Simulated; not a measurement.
Input file for the program: R-CCSD(T)/aug-cc-pVDZ on NH3 (SMILES N) with ghost functions.

Input:
```yaml
crystal:
  periodic: [false, false, false]
  atoms:
    - {symbol: N, position_ang: [-0.14805537, -0.12973528, 0.57902812]}
    - {symbol: H, position_ang: [0.76523983, -0.07982703, 0.14215747]}
    - {symbol: H, position_ang: [-0.58445209, -0.98922504, 0.26534908]}
    - {symbol: H, position_ang: [-0.70112087, 0.64117481, 0.22264222]}
basis:
  gaussian:
    orbitals: aug-cc-pVDZ
    ghost_atoms:
      - {symbol: O, position_ang: [0.80328508, -0.91003537, 3.45982965]}
      - {symbol: C, position_ang: [0.05183671, -0.02630397, 3.44501106]}
      - {symbol: O, position_ang: [-0.69485653, 0.85999317, 3.49903108]}
magnetization: {spin_polarized: false}
correlation: {method: ccsd_t, electrons: outside_noble_gas}
scf: {lower_state_search: off}
```

The head of its log:

```
WARN dft: RAYON_NUM_THREADS=1 ignored (pool sized by the plan → 1); use --threads N
Functional definition: HF
these checks for a lower state are left out or cut short: stability, starts, cluster_reference, orbital_swaps, neighbouring_geometries, increment
integrals: 0.18 GiB planned
865 factors; integrals over basis functions are off by at most 1.0e-3 eV
mean field: 0.17 GiB planned
mean field evaluation 1: about -1527.4472 eV, gradient 3.1e1 eV
mean field evaluation 2: about -1527.4469 eV, gradient 3.1e1 eV
mean field evaluation 4: about -1529.4238 eV, gradient 1.6e0 eV
mean field evaluation 8: about -1529.4355 eV, gradient 6.5e-4 eV
mean field -1529.43553301 eV, -56.2057191496 hartree, gradient 2.8e-6 eV, S^2 0.000000; 0 other end points of the search recorded, 0 dependent functions left out
1 core orbitals not correlated
reference -1529.43553301 eV, -56.2057191496 hartree; 4, 4 occupied and 114, 114 virtual orbitals, 865 factors
```

Give the final energy of this run.

-56.4261 hartree (reference determinant -56.2057, T1 diagnostic 0.010).
